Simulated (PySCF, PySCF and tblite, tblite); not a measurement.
# C4H11P: a path driven as pyramidal inversion, and NMR exchange, part 2 of 3

PySCF and tblite. Atoms count from 0. Earlier steps stand in the parts before.

### 11 Kinetics and line shapes

The job: settings as JSON, then the geometry in Å.

```
{"job": {"smiles": "CPC(C)C", "charge": 0, "mult": 1, "motion": "inversion", "what": "phosphorus", "atoms": [1], "drives": [{"terms": [["t", [8, 0, 2, 1], 0.3333333333333333], ["t", [0, 2, 8, 1], 0.3333333333333333], ["t", [2, 8, 0, 1], 0.3333333333333333]], "neg": true, "n": 8}], "study": "path", "level": {"kind": "nmr", "xc": "PBE0", "basis": "pcSseg-1"}, "fields": [400, 600, 800], "first": 5, "seed": 664, "refine": {"xc": "PBE0", "basis": "def2-SVP"}, "kind": "path"}, "charge": 0, "multiplicity": 1}
C      2.216328     0.513887    -0.520158
P      0.708503    -0.258016    -1.270920
C     -0.421317    -0.238343     0.230697
C     -1.563011    -1.225793     0.012369
C     -0.960571     1.169921     0.458141
H      3.067396     0.301474    -1.164587
H      2.086788     1.594160    -0.474760
H      2.410184     0.127352     0.479259
H      1.131967    -1.579437    -1.058797
H      0.162205    -0.548123     1.107373
H     -2.143231    -0.944953    -0.864725
H     -1.179989    -2.233537    -0.140532
H     -2.226819    -1.236208     0.875672
H     -0.151043     1.874439     0.639755
H     -1.517282     1.504911    -0.415494
H     -1.627708     1.187210     1.318826
```

Log:

```text
stationary points (kcal/mol above the start)
  n  kind          group   xTB      DFT    lowest mode
  0  minimum      C1       0.00     0.00      66.3
  1  saddle       C1      45.96    35.33    -941.8
  2  minimum      C1       0.41     0.26      47.4

GFN2-xTB energies: T/K, barrier G, reaction G (kcal/mol), k forward, k back (1/s)
 150.00    44.55     0.41   3.82e-53   1.52e-52
 200.00    44.48     0.41   1.04e-36   2.93e-36
 250.00    44.41     0.41   7.86e-27    1.8e-26
 298.15    44.35     0.41   1.92e-20   3.87e-20
 350.00    44.30     0.42   1.59e-15   2.91e-15
 400.00    44.26     0.43   5.49e-12   9.39e-12
 500.00    44.21     0.44   4.96e-07   7.74e-07

PBE0-D3(BJ)/def2-SVP energies: T/K, barrier G, reaction G (kcal/mol), k forward, k back (1/s)
 150.00    34.96     0.28   3.66e-39    9.5e-39
 200.00    34.88     0.28   3.19e-26   6.51e-26
 250.00    34.81     0.28   1.92e-18   3.41e-18
 298.15    34.76     0.29   2.08e-13   3.38e-13
 350.00    34.70     0.29   1.56e-09   2.38e-09
 400.00    34.66     0.30    9.6e-07    1.4e-06
 500.00    34.61     0.32    0.00776     0.0107

PBE0/pcSseg-1 + D3(BJ) energies: T/K, barrier G, reaction G (kcal/mol), k forward, k back (1/s)
 150.00    33.93     0.26   1.15e-37   2.75e-37
 200.00    33.85     0.26   4.23e-25   8.12e-25
 250.00    33.79     0.26   1.52e-17   2.57e-17
 298.15    33.73     0.26   1.18e-12   1.83e-12
 350.00    33.68     0.27   6.84e-09   1.01e-08
 400.00    33.64     0.28    3.5e-06   4.94e-06
 500.00    33.58     0.29     0.0218     0.0292
```

Barriers by level (kcal/mol; entropies in cal/(mol K)). Zero-point and thermal terms come from xTB in every row. ΔG‡ leaves symmetry out; the rate counts one path; effective ΔG‡, where given, is the barrier that would give that rate by Eyring's equation alone:

```
                 level    ΔE‡  with zero-point    ΔH‡  ΔS‡  ΔG‡ (298 K)  ΔE of reaction  k at 298 K (1/s)  effective ΔG‡
              GFN2-xTB  45.96            44.76  44.92  1.9        44.35            0.41           1.9e-20          44.35
  PBE0-D3(BJ)/def2-SVP  36.36            35.16  35.32  1.9        34.76            0.28           2.1e-13          34.76
PBE0/pcSseg-1 + D3(BJ)  35.33            34.14  34.29  1.9        33.73            0.26           1.2e-12          33.73
```

Sites that the driver pairs across this motion, and where their lines would merge (no couplings; faster rotations or exchange between molecules can average them sooner):

```
nucleus                            sites: shielding (ppm)  proton frequency (MHz)  spread (Hz)  coalescence (K)  lines at 298 K
    ³¹P                        P1: 393.4; P1 (end): 382.9                     800         3415              776               –
    ¹³C                        C4: 163.5; C4 (end): 160.7                     800          571              719               –
    ¹³C                        C0: 176.8; C0 (end): 179.4                     800          513              716               –
    ¹³C                        C2: 155.5; C2 (end): 157.8                     800          469              713               –
     ¹H                        H9: 29.53; H9 (end): 30.07                     800          427              710               –
     ¹H                        H8: 27.96; H8 (end): 28.41                     800          357              705               –
     ¹H  H13, H14, H15: 30.29; H13, H14, H15 (end): 30.06                     800          182              686               –
     ¹H        H5, H6, H7: 30.20; H5, H6, H7 (end): 30.25                     800           34              643               –
```

Rows that set an atom against itself at the end compare its shielding in the two forms.

### 12 Shieldings, start: PBE0/pcSseg-1 in chloroform

The job: settings as JSON, then the geometry in Å.

```
{"job": {"kind": "nmr", "xc": "PBE0", "basis": "pcSseg-1", "solvent": "chloroform", "pop": false}, "charge": 0, "multiplicity": 1}
C      2.219291     0.536501    -0.534319
P      0.720186    -0.297742    -1.239221
C     -0.434452    -0.258984     0.237326
C     -1.586565    -1.229320     0.003867
C     -0.936865     1.161695     0.468836
H      3.076662     0.355069    -1.199679
H      2.053755     1.623859    -0.505420
H      2.475515     0.188742     0.478443
H      1.169987    -1.642723    -1.050597
H      0.134755    -0.585402     1.125942
H     -2.155836    -0.958349    -0.900514
H     -1.232396    -2.264610    -0.120713
H     -2.286983    -1.215415     0.855065
H     -0.116652     1.862476     0.688234
H     -1.473831     1.539326    -0.417071
H     -1.634171     1.193822     1.321941
```

Log:

```text
coarse grid: 12792 points
cycle   1  E = -499.9667549507  dE =  1.174e-01  |g| = 3.781e-01  |ddm| = 3.307e+00
cycle   2  E = -499.9576704518  dE =  9.084e-03  |g| = 4.256e-01  |ddm| = 6.821e-01
cycle   3  E = -500.0053950900  dE = -4.772e-02  |g| = 3.128e-02  |ddm| = 3.629e-01
cycle   4  E = -500.0055709329  dE = -1.758e-04  |g| = 1.845e-02  |ddm| = 5.168e-02
cycle   5  E = -500.0056513299  dE = -8.040e-05  |g| = 2.961e-03  |ddm| = 1.619e-02
cycle   6  E = -500.0056534137  dE = -2.084e-06  |g| = 1.084e-03  |ddm| = 4.196e-03
final grid: 115856 points
cycle   7  E = -500.0366121833  dE = -2.653e-05  |g| = 8.446e-03  |ddm| = 2.691e-02
cycle   8  E = -500.0366040343  dE =  8.149e-06  |g| = 1.020e-02  |ddm| = 1.505e-02
cycle   9  E = -500.0366306041  dE = -2.657e-05  |g| = 4.593e-04  |ddm| = 8.450e-03
cycle  10  E = -500.0366306513  dE = -4.723e-08  |g| = 1.680e-04  |ddm| = 5.558e-04
cycle  11  E = -500.0366306580  dE = -6.660e-09  |g| = 3.374e-05  |ddm| = 1.548e-04
cycle  12  E = -500.0366306583  dE = -2.792e-10  |g| = 1.273e-05  |ddm| = 4.422e-05
converged SCF energy = -500.0366306583

GIAO shielding tensors (ppm)
atom      isotropic    diamagn.    paramagn.     s11        s22        s33       span
  0 C      177.695     252.814     -75.120    163.952    180.106    189.027     25.075
  1 P      396.842     967.245    -570.403    342.247    383.400    464.880    122.633
  2 C      155.473     250.455     -94.981    143.650    157.862    164.907     21.257
  3 C      161.578     246.926     -85.348    144.441    153.196    187.096     42.654
  4 C      163.883     248.668     -84.786    150.489    155.908    185.251     34.763
  5 H       30.239      28.517       1.723     25.413     27.009     38.297     12.884
  6 H       30.181      30.723      -0.542     25.545     28.698     36.300     10.755
  7 H       29.960      31.188      -1.228     25.151     27.921     36.809     11.658
  8 H       27.870      31.040      -3.169     22.971     27.133     33.506     10.535
  9 H       29.418      33.650      -4.232     26.246     27.530     34.478      8.232
 10 H       30.371      29.700       0.671     26.851     28.443     35.819      8.967
 11 H       30.115      29.885       0.229     25.259     28.157     36.927     11.668
 12 H       29.992      29.329       0.663     25.550     27.260     37.166     11.616
 13 H       30.051      31.490      -1.439     24.496     29.586     36.071     11.576
 14 H       30.622      30.538       0.084     27.328     28.284     36.253      8.925
 15 H       30.075      30.196      -0.121     25.750     27.320     37.155     11.405
```

It took 22 s on 1 thread of Arm Neoverse N1, shared host; peak memory 0.81 GiB.

This run: HOMO -6.72 eV, LUMO 0.94 eV; dipole 1.73 D.

### 13 Single-point energy, saddle of leg 1: PBE0/pcSseg-1 in chloroform

The job: settings as JSON, then the geometry in Å.

```
{"job": {"kind": "sp", "xc": "PBE0", "basis": "pcSseg-1", "solvent": "chloroform", "pop": false}, "charge": 0, "multiplicity": 1}
C      2.404904     0.564567    -0.498892
P      0.923251    -0.486242    -0.622310
C     -0.512461    -0.289622     0.513844
C     -1.599808    -1.259100     0.064091
C     -1.013897     1.149002     0.561574
H      3.072572     0.246040    -1.313753
H      2.187198     1.633409    -0.647526
H      2.949452     0.433668     0.449476
H      0.867829    -1.456452    -1.620633
H     -0.192607    -0.582941     1.529335
H     -1.944923    -1.016551    -0.953764
H     -1.242266    -2.299997     0.067574
H     -2.465666    -1.195133     0.741764
H     -0.217477     1.849210     0.857707
H     -1.385673     1.462165    -0.426142
H     -1.830429     1.247978     1.297655
```

Log:

```text
coarse grid: 12792 points
cycle   1  E = -499.9170340229  dE =  2.222e-01  |g| = 3.467e-01  |ddm| = 3.370e+00
cycle   2  E = -499.9141144134  dE =  2.920e-03  |g| = 3.733e-01  |ddm| = 6.598e-01
cycle   3  E = -499.9510796474  dE = -3.697e-02  |g| = 2.626e-02  |ddm| = 3.209e-01
cycle   4  E = -499.9511919586  dE = -1.123e-04  |g| = 1.658e-02  |ddm| = 4.610e-02
cycle   5  E = -499.9512577018  dE = -6.574e-05  |g| = 2.961e-03  |ddm| = 1.718e-02
cycle   6  E = -499.9512595436  dE = -1.842e-06  |g| = 1.272e-03  |ddm| = 4.234e-03
final grid: 115856 points
cycle   7  E = -499.9818306509  dE = -2.845e-05  |g| = 8.570e-03  |ddm| = 2.608e-02
cycle   8  E = -499.9818242353  dE =  6.416e-06  |g| = 1.000e-02  |ddm| = 1.486e-02
cycle   9  E = -499.9818494336  dE = -2.520e-05  |g| = 3.579e-04  |ddm| = 7.993e-03
cycle  10  E = -499.9818494599  dE = -2.629e-08  |g| = 1.739e-04  |ddm| = 5.444e-04
cycle  11  E = -499.9818494673  dE = -7.414e-09  |g| = 3.429e-05  |ddm| = 1.787e-04
cycle  12  E = -499.9818494676  dE = -2.898e-10  |g| = 1.110e-05  |ddm| = 5.201e-05
converged SCF energy = -499.9818494676
```

Wall time 12 s (1 thread of Arm Neoverse N1, shared host); peak memory 0.64 GiB.

This run: HOMO -4.85 eV, LUMO 0.80 eV; dipole 0.61 D.

### 14 Shieldings, end: PBE0/pcSseg-1 in chloroform

The job: settings as JSON, then the geometry in Å.

```
{"job": {"kind": "nmr", "xc": "PBE0", "basis": "pcSseg-1", "solvent": "chloroform", "pop": false}, "charge": 0, "multiplicity": 1}
C      2.256166     0.466437    -0.429785
P      1.003679    -0.864636    -0.736419
C     -0.404002    -0.365859     0.396424
C     -1.571210    -1.319559     0.156374
C     -0.840253     1.089024     0.304184
H      3.095097     0.324948    -1.127641
H      1.872245     1.490263    -0.545760
H      2.654906     0.349502     0.589920
H      0.444421    -0.318982    -1.937148
H     -0.009060    -0.556461     1.412127
H     -1.990212    -1.184246    -0.854850
H     -1.264584    -2.372194     0.252782
H     -2.384658    -1.133287     0.876113
H     -0.025445     1.788057     0.543743
H     -1.201505     1.326667    -0.710383
H     -1.665159     1.294969     1.007176
```

Log:

```text
coarse grid: 12792 points
cycle   1  E = -499.9661463775  dE =  1.190e-01  |g| = 3.787e-01  |ddm| = 3.301e+00
cycle   2  E = -499.9572755705  dE =  8.871e-03  |g| = 4.255e-01  |ddm| = 6.928e-01
cycle   3  E = -500.0048979681  dE = -4.762e-02  |g| = 3.221e-02  |ddm| = 3.634e-01
cycle   4  E = -500.0050898141  dE = -1.918e-04  |g| = 1.857e-02  |ddm| = 4.994e-02
cycle   5  E = -500.0051707368  dE = -8.092e-05  |g| = 3.059e-03  |ddm| = 1.615e-02
cycle   6  E = -500.0051729929  dE = -2.256e-06  |g| = 1.144e-03  |ddm| = 4.452e-03
final grid: 115856 points
cycle   7  E = -500.0361495183  dE = -2.973e-05  |g| = 8.349e-03  |ddm| = 2.851e-02
cycle   8  E = -500.0361413019  dE =  8.216e-06  |g| = 1.016e-02  |ddm| = 1.492e-02
cycle   9  E = -500.0361676232  dE = -2.632e-05  |g| = 4.447e-04  |ddm| = 8.207e-03
cycle  10  E = -500.0361676643  dE = -4.117e-08  |g| = 1.899e-04  |ddm| = 5.471e-04
cycle  11  E = -500.0361676730  dE = -8.656e-09  |g| = 3.223e-05  |ddm| = 1.726e-04
cycle  12  E = -500.0361676732  dE = -2.344e-10  |g| = 1.372e-05  |ddm| = 4.397e-05
converged SCF energy = -500.0361676732

GIAO shielding tensors (ppm)
atom      isotropic    diamagn.    paramagn.     s11        s22        s33       span
  0 C      180.156     252.770     -72.615    169.594    184.499    186.374     16.779
  1 P      386.281     967.054    -580.773    339.492    355.324    464.028    124.536
  2 C      158.065     250.357     -92.292    152.103    158.256    163.836     11.733
  3 C      161.434     247.016     -85.582    142.634    154.487    187.182     44.548
  4 C      161.273     248.871     -87.598    141.366    158.022    184.431     43.066
  5 H       30.321      28.507       1.813     25.370     27.189     38.402     13.032
  6 H       29.619      31.471      -1.852     24.143     29.078     35.636     11.492
  7 H       30.575      30.480       0.095     26.245     27.902     37.579     11.335
  8 H       28.326      31.033      -2.707     24.563     27.678     32.738      8.175
  9 H       29.934      32.881      -2.947     26.790     27.529     35.483      8.693
 10 H       30.529      30.053       0.476     26.932     28.639     36.015      9.083
 11 H       29.958      29.254       0.704     25.244     27.993     36.638     11.394
 12 H       29.937      29.229       0.708     25.432     27.255     37.123     11.691
 13 H       29.471      31.789      -2.318     24.032     29.396     34.984     10.953
 14 H       30.687      31.367      -0.680     27.446     28.407     36.209      8.763
 15 H       29.892      30.423      -0.531     25.342     27.256     37.078     11.736
```

It took 22 s on 1 thread of Arm Neoverse N1, shared host; peak memory 0.85 GiB.

This run: HOMO -6.69 eV, LUMO 1.07 eV; dipole 1.73 D.

### 15 Second level: PBE0/pcSseg-1 + D3(BJ), IEF-PCM chloroform

The job: settings as JSON, then the geometry in Å.

```
{"job": {"smiles": "CPC(C)C", "charge": 0, "mult": 1, "motion": "inversion", "what": "phosphorus", "atoms": [1], "drives": [{"terms": [["t", [8, 0, 2, 1], 0.3333333333333333], ["t", [0, 2, 8, 1], 0.3333333333333333], ["t", [2, 8, 0, 1], 0.3333333333333333]], "neg": true, "n": 8}], "study": "path", "level": {"kind": "nmr", "xc": "PBE0", "basis": "pcSseg-1", "wide": true, "solvent": "chloroform"}, "fields": [400, 600, 800], "first": 5, "seed": 664, "refine": {"xc": "PBE0", "basis": "def2-SVP"}, "kind": "pathvar"}, "charge": 0, "multiplicity": 1}
C      2.216328     0.513887    -0.520158
P      0.708503    -0.258016    -1.270920
C     -0.421317    -0.238343     0.230697
C     -1.563011    -1.225793     0.012369
C     -0.960571     1.169921     0.458141
H      3.067396     0.301474    -1.164587
H      2.086788     1.594160    -0.474760
H      2.410184     0.127352     0.479259
H      1.131967    -1.579437    -1.058797
H      0.162205    -0.548123     1.107373
H     -2.143231    -0.944953    -0.864725
H     -1.179989    -2.233537    -0.140532
H     -2.226819    -1.236208     0.875672
H     -0.151043     1.874439     0.639755
H     -1.517282     1.504911    -0.415494
H     -1.627708     1.187210     1.318826
```

Log:

```text
stationary points (kcal/mol above the start)
  n  kind          group   xTB      DFT    lowest mode
  0  minimum      C1       0.00     0.00      66.3
  1  saddle       C1      45.96    34.64    -941.8
  2  minimum      C1       0.41     0.23      47.4

GFN2-xTB energies: T/K, barrier G, reaction G (kcal/mol), k forward, k back (1/s)
 150.00    44.55     0.41   3.82e-53   1.52e-52
 200.00    44.48     0.41   1.04e-36   2.93e-36
 250.00    44.41     0.41   7.86e-27    1.8e-26
 298.15    44.35     0.41   1.92e-20   3.87e-20
 350.00    44.30     0.42   1.59e-15   2.91e-15
 400.00    44.26     0.43   5.49e-12   9.39e-12
 500.00    44.21     0.44   4.96e-07   7.74e-07

PBE0-D3(BJ)/def2-SVP energies: T/K, barrier G, reaction G (kcal/mol), k forward, k back (1/s)
 150.00    34.96     0.28   3.66e-39    9.5e-39
 200.00    34.88     0.28   3.19e-26   6.51e-26
 250.00    34.81     0.28   1.92e-18   3.41e-18
 298.15    34.76     0.29   2.08e-13   3.38e-13
 350.00    34.70     0.29   1.56e-09   2.38e-09
 400.00    34.66     0.30    9.6e-07    1.4e-06
 500.00    34.61     0.32    0.00776     0.0107

PBE0/pcSseg-1 + D3(BJ) energies: T/K, barrier G, reaction G (kcal/mol), k forward, k back (1/s)
 150.00    33.93     0.26   1.15e-37   2.75e-37
 200.00    33.85     0.26   4.23e-25   8.12e-25
 250.00    33.79     0.26   1.52e-17   2.57e-17
 298.15    33.73     0.26   1.18e-12   1.83e-12
 350.00    33.68     0.27   6.84e-09   1.01e-08
 400.00    33.64     0.28    3.5e-06   4.94e-06
 500.00    33.58     0.29     0.0218     0.0292

PBE0/pcSseg-1 + D3(BJ), IEF-PCM chloroform energies: T/K, barrier G, reaction G (kcal/mol), k forward, k back (1/s)
 150.00    33.23     0.23   1.19e-36   2.61e-36
 200.00    33.16     0.23   2.45e-24   4.39e-24
 250.00    33.09     0.23   6.19e-17    9.9e-17
 298.15    33.03     0.24   3.82e-12   5.69e-12
 350.00    32.98     0.24   1.86e-08   2.64e-08
 400.00    32.94     0.25   8.41e-06   1.15e-05
 500.00    32.89     0.26      0.044     0.0574
```

Barriers by level (kcal/mol; entropies in cal/(mol K)). Zero-point and thermal terms come from xTB in every row. ΔG‡ leaves symmetry out; the rate counts one path; effective ΔG‡, where given, is the barrier that would give that rate by Eyring's equation alone:

```
                                     level    ΔE‡  with zero-point    ΔH‡  ΔS‡  ΔG‡ (298 K)  ΔE of reaction  k at 298 K (1/s)  effective ΔG‡
                                  GFN2-xTB  45.96            44.76  44.92  1.9        44.35            0.41           1.9e-20          44.35
                      PBE0-D3(BJ)/def2-SVP  36.36            35.16  35.32  1.9        34.76            0.28           2.1e-13          34.76
                    PBE0/pcSseg-1 + D3(BJ)  35.33            34.14  34.29  1.9        33.73            0.26           1.2e-12          33.73
PBE0/pcSseg-1 + D3(BJ), IEF-PCM chloroform  34.64            33.44  33.60  1.9        33.03            0.23           3.8e-12          33.03
```

### 16 Shieldings, start: PBE0/pcSseg-1

The job: settings as JSON, then the geometry in Å.

```
{"job": {"kind": "nmr", "xc": "PBE0", "basis": "pcSseg-1", "grid": 1, "pop": false}, "charge": 0, "multiplicity": 1}
C      2.219291     0.536501    -0.534319
P      0.720186    -0.297742    -1.239221
C     -0.434452    -0.258984     0.237326
C     -1.586565    -1.229320     0.003867
C     -0.936865     1.161695     0.468836
H      3.076662     0.355069    -1.199679
H      2.053755     1.623859    -0.505420
H      2.475515     0.188742     0.478443
H      1.169987    -1.642723    -1.050597
H      0.134755    -0.585402     1.125942
H     -2.155836    -0.958349    -0.900514
H     -1.232396    -2.264610    -0.120713
H     -2.286983    -1.215415     0.855065
H     -0.116652     1.862476     0.688234
H     -1.473831     1.539326    -0.417071
H     -1.634171     1.193822     1.321941
```

Log:

```text
final grid: 54328 points
cycle   1  E = -499.9954450597  dE =  1.209e-01  |g| = 3.744e-01  |ddm| = 3.305e+00
cycle   2  E = -499.9856725768  dE =  9.772e-03  |g| = 4.256e-01  |ddm| = 6.910e-01
cycle   3  E = -500.0335719958  dE = -4.790e-02  |g| = 3.653e-02  |ddm| = 3.845e-01
cycle   4  E = -500.0338386264  dE = -2.666e-04  |g| = 1.975e-02  |ddm| = 6.614e-02
cycle   5  E = -500.0339338902  dE = -9.526e-05  |g| = 3.484e-03  |ddm| = 1.976e-02
cycle   6  E = -500.0339367713  dE = -2.881e-06  |g| = 1.283e-03  |ddm| = 5.444e-03
cycle   7  E = -500.0339371867  dE = -4.155e-07  |g| = 2.398e-04  |ddm| = 1.681e-03
cycle   8  E = -500.0339372011  dE = -1.433e-08  |g| = 4.961e-05  |ddm| = 2.534e-04
cycle   9  E = -500.0339372017  dE = -6.186e-10  |g| = 1.147e-05  |ddm| = 6.742e-05
converged SCF energy = -500.0339372017

GIAO shielding tensors (ppm)
atom      isotropic    diamagn.    paramagn.     s11        s22        s33       span
  0 C      176.835     252.805     -75.970    163.221    178.996    188.289     25.068
  1 P      393.458     966.799    -573.341    341.334    378.494    460.545    119.210
  2 C      155.502     250.663     -95.161    143.723    158.292    164.491     20.768
  3 C      161.219     246.597     -85.378    144.025    153.008    186.625     42.600
  4 C      163.537     248.399     -84.862    150.274    155.545    184.792     34.519
  5 H       30.288      28.633       1.655     25.567     27.090     38.208     12.641
  6 H       30.280      30.854      -0.573     25.723     28.829     36.289     10.565
  7 H       30.042      31.295      -1.253     25.310     27.990     36.826     11.516
  8 H       27.961      30.933      -2.972     23.073     27.308     33.503     10.430
  9 H       29.532      33.759      -4.226     26.416     27.634     34.547      8.130
 10 H       30.330      29.611       0.719     26.830     28.384     35.777      8.947
 11 H       30.155      29.858       0.296     25.312     28.199     36.953     11.641
 12 H       30.050      29.343       0.707     25.635     27.338     37.176     11.541
 13 H       30.138      31.527      -1.389     24.598     29.677     36.138     11.540
 14 H       30.591      30.468       0.123     27.325     28.217     36.232      8.907
 15 H       30.127      30.218      -0.091     25.830     27.393     37.157     11.327
```

It took 14 s on 1 thread of Arm Neoverse N1, shared host; peak memory 0.72 GiB.

This run: HOMO -6.66 eV, LUMO 0.84 eV; dipole 1.37 D.

(Continued in part 3 of 3.)
